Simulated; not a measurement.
HO, SMILES `[OH+]` (charge 1, multiplicity 3).

Z-matrix (Å, degrees):
```
O
H 1 1.0406
```
Charge +1, spin multiplicity 3.

Frozen-core energies in cc-pVDZ from the program at a geometry from B3LYP-D3(BJ)/def2-TZVP; the UHF reference has <S^2> = 2.01 and the T1 diagnostic is 0.009. MP2 and the coupled-cluster levels are built on UHF; full CI is built on ROHF orbitals, so its frozen O 1s core is slightly different.

```tsv
level	energy (Ha)
HF	-74.98297
MP2	-75.09061
CCSD	-75.10920
CCSD(T)	-75.11053
```

Task: Estimate the energies of CCSDT, CCSDT(Q) and full CI, and give each level's error against full CI.

Result: 
```tsv
level	energy (Ha)	error against full CI (mHa)
MP2	-75.09061	20.13
CCSD	-75.10920	1.54
CCSD(T)	-75.11053	0.21
CCSDT	-75.11074	-0.01
CCSDT(Q)	-75.11082	-0.08
full CI	-75.11074	0.00
```

Each error includes a small offset from the different frozen cores (UHF against ROHF). For CCSDT and CCSDT(Q) that offset is as large as the entries themselves, so their negative signs do not show an overshoot of full CI, and the two levels cannot be ranked from these rows.
